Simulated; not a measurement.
Input (PBE/def2-TZVPD):

Input:
```yaml
crystal:
  periodic: [false, false, false]
  atoms:
    - {symbol: C, position_ang: [-0.00000000, -0.00000000, -0.52559507]}
    - {symbol: N, position_ang: [0.00000000, 0.00000000, 0.68179640]}
    - {symbol: H, position_ang: [-0.00000000, -0.00000000, -1.61900441]}
basis:
  gaussian:
    orbitals: def2-TZVPD
hamiltonian:
  xc: {name: PBE}
total_charge: 1
magnetization: {spin_polarized: true, initial_magnetization: 1}
output: {forces: true}
```

Output:

```
Functional definition: PBE
integrals: 0.01 GiB planned
404 factors; their error is unknown
mean field: 0.18 GiB planned
mean field evaluation 1: about -2520.7176 eV, gradient 3.8e1 eV
mean field evaluation 2: about -2487.3084 eV, gradient 8.4e1 eV
mean field evaluation 4: about -2526.5615 eV, gradient 2.9e0 eV
mean field evaluation 8: about -2526.5976 eV, gradient 3.1e-1 eV
mean field evaluation 16: about -2526.5979 eV, gradient 3.9e-5 eV
mean field evaluation 32: about -2526.0056 eV, gradient 5.7e-7 eV
mean field evaluation 64: about -2526.5979 eV, gradient 1.2e-6 eV
mean field -2526.59787158 eV, -92.8507591911 hartree, gradient 1.8e-6 eV, S^2 0.752019; 8 other end points of the search recorded, 0 dependent functions left out
the calculation of the forces begins
reference -2526.59789491 eV, -92.8507600482 hartree; 7, 6 occupied and 76, 77 virtual orbitals, 404 factors
Total energy: -2526.59789491 eV, -92.8507600482 hartree
Atom 0 at    -0.000000    -0.000000    -0.525595 Å, force    -0.000000     0.000000    -1.059375 eV/Å
Atom 1 at     0.000000     0.000000     0.681796 Å, force     0.000000    -0.000000     1.349380 eV/Å
Atom 2 at    -0.000000    -0.000000    -1.619004 Å, force     0.000000    -0.000000    -0.290006 eV/Å
Dipole moment:    -0.000000    -0.000000    -0.660481 e Å
```
